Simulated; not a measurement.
**Surface energy of the (111) face of fcc Ir at several levels of theory**

No measured value is used here.

```tsv
level (code)	value (J/m²)
LDA	2.85
PBE	2.31
PBEsol	2.69
r²SCAN	2.54
```

Density-functional levels without +SOC have no spin–orbit coupling. Computed faces are unreconstructed. Each level is taken at its own relaxed cell. The program's density-functional and Hartree–Fock values are scalar-relativistic unless marked +SOC, with PAW data made under PBE.

The program is a first-principles code.
